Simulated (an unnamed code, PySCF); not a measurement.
Species: CH3ClFSi (charge 0, doublet). It need not be the lowest isomer of its formula. 
Geometry from a B3LYP-D3(BJ)/def2-TZVP (unnamed code) optimisation:
SMILES: F[Si](C)Cl
```xyz
7

C     -1.8712    -0.1055     0.4756
Si    -0.0262     0.1878     0.5786
F      0.2559     1.7189     0.1770
Cl     0.9412    -0.9990    -0.8171
H     -2.1011    -1.1490     0.6904
H     -2.2112     0.1340    -0.5352
H     -2.3969     0.5306     1.1886
```
Charge 0, spin multiplicity 2.


Quantity: enthalpy of formation at 298 K (from the atomisation energy, B3LYP-D3(BJ)/def2-TZVP harmonic zero-point and thermal terms from the unnamed code, and the atoms' enthalpies of formation in the G2/97 table, which holds older values for B and Si; no spin-orbit terms, and no core term in the frozen-core levels), in kJ/mol. Valence correlation only, unless marked. UHF or UKS for open shells. Spin-orbit coupling is left out. Non-relativistic. The coupled-cluster limit lacks core correlation, which all-electron functionals hold. CBS(X,Y): correlation extrapolated as X^-3; Hartree-Fock from the larger set. The bracket is a focal-point correction in the basis named.

| level | program | enthalpy of formation at 298 K (kJ/mol) |
|---|---|---|
| HF/aug-cc-pV(T+d)Z | unnamed code | 168.4 |
| BLYP-D4/def2-TZVPD | unnamed code + dftd4 | -425.4 |
| B3LYP-D4/def2-TZVPD | unnamed code + dftd4 | -430.5 |
| TPSSh/def2-TZVPD | PySCF | -440.8 |
| CCSD(T)/STO-3G | unnamed code | -345.6 |
| CCSD(T)/cc-pVTZ | unnamed code | -355.0 |
| RI-MP2/CBS(aug-cc-pV(T+d)Z,aug-cc-pV(Q+d)Z)+[CCSD(T)-MP2]/aug-cc-pV(T+d)Z | unnamed code | -449.3 |
